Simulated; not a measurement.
We consider wurtzite BeO, described by HSE06 form with 10 % exact exchange (PAW).

Numerical settings: plane-wave cutoff 460 eV, 12×12×6 k mesh (along the axes of the cell as run), Fermi–Dirac smearing 0.01 eV, scalar-relativistic PAW data made under PBE.

The cell is the one relaxed with PBEsol. Conventional cell: a = 2.6928 Å, b = 2.6928 Å, c = 4.3728 Å, α = 90.00°, β = 90.00°, γ = 120.00°.

```yaml
crystal:
  lattice:
    - [2.69280, 0.00000, 0.00000]
    - [-1.34640, 2.33204, 0.00000]
    - [0.00000, 0.00000, 4.37277]
  atoms:
    - { symbol: Be, position: [0.33333, 0.66667, 0.99989] }
    - { symbol: Be, position: [0.66667, 0.33333, 0.49989] }
    - { symbol: O, position: [0.33333, 0.66667, 0.37761] }
    - { symbol: O, position: [0.66667, 0.33333, 0.87761] }
```

Task: List the 10 lowest band energies at Γ above −25 eV (eV, relative to the valence band maximum), grouping those that round alike.

Result: At Γ: -19.39, -17.52, -6.47, -1.05 (×2), -0.04 (×2), 0.00, 8.41, 12.49.

Note: cell and atoms aren't relaxed at this level (pressure 2.0 GPa).

The program is a quantum-chemistry and plane-wave code.
